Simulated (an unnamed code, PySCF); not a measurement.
Wanted: the gas-phase enthalpy of formation of C1CN1 at 298 K. Reaction (SMILES): C1CN1 + 2 C (CH4) + N (NH3) → CC (C2H6) + 2 CN (CH5N); bond separation energy.

Geometries: B3LYP-D3(BJ)/def2-TZVP minima from the unnamed code. Cores are frozen in the correlated levels unless marked. Open shells are spin-unrestricted. Spin-orbit coupling is left out. No relativistic terms. Basis-set limits of correlation are two-point, X^-3; Hartree-Fock from the larger set. The bracket is a focal-point correction in the basis named. Thermal terms are rigid-rotor harmonic-oscillator values from B3LYP-D3(BJ) frequencies (PySCF) at 298.15 K and 1 atm. 1 Eh = 627.5095 kcal/mol. PBE is always shown; the other two functionals were drawn at random. The atomisation route leaves out scalar relativity and anharmonic zero-point terms, the atoms' spin-orbit terms, and in the frozen-core level the core correlation. Atomic data: G2/97 table in ASE.

Tabulated enthalpies of formation of the partners: C (CH4) -17.8 kcal/mol, ATcT 1.112; CC (C2H6) -20.0 kcal/mol, ATcT 1.112; CN (CH5N) -5.0 kcal/mol, ATcT 1.112; N (NH3) -10.9 kcal/mol, ATcT 1.112. G2/97 and CRC values are older and not checked against later work.

```tsv
level	computed ΔH of the reaction (kcal/mol)	ΔHf by atomisation and measured atoms (kcal/mol)
PBE/def2-TZVPD (unnamed code)	-13.0	11.4
r2SCAN-D4/def2-TZVPD (unnamed code + dftd4)	-13.7	31.5
PBE0-D4/def2-TZVPD (unnamed code + dftd4)	-15.7	24.4
RI-MP2/CBS(cc-pVTZ,cc-pVQZ)+[CCSD(T)-MP2]/cc-pVTZ (unnamed code)	-14.6	31.5
```

Question: Derive ΔHf from the reaction at each level, and compare how far the levels part by the two routes.

Answer: 
The partners sum to 16.5 kcal/mol (products minus other reactants), so ΔHf = (16.5 - ΔH):
- PBE/def2-TZVPD: 29.5; errors -0.7 by the reaction, -18.8 by atomisation
- r2SCAN-D4/def2-TZVPD: 30.2; errors +0.0 by the reaction, +1.3 by atomisation
- PBE0-D4/def2-TZVPD: 32.2; errors +2.0 by the reaction, -5.8 by atomisation
- RI-MP2/CBS(cc-pVTZ,cc-pVQZ)+[CCSD(T)-MP2]/cc-pVTZ: 31.1; errors +0.9 by the reaction, +1.3 by atomisation
All levels span 2.7 kcal/mol by the reaction and 20.1 by atomisation; without PBE they span 2.0 and 7.1. The errors are against the measured 30.2 kcal/mol (G2/97 table).
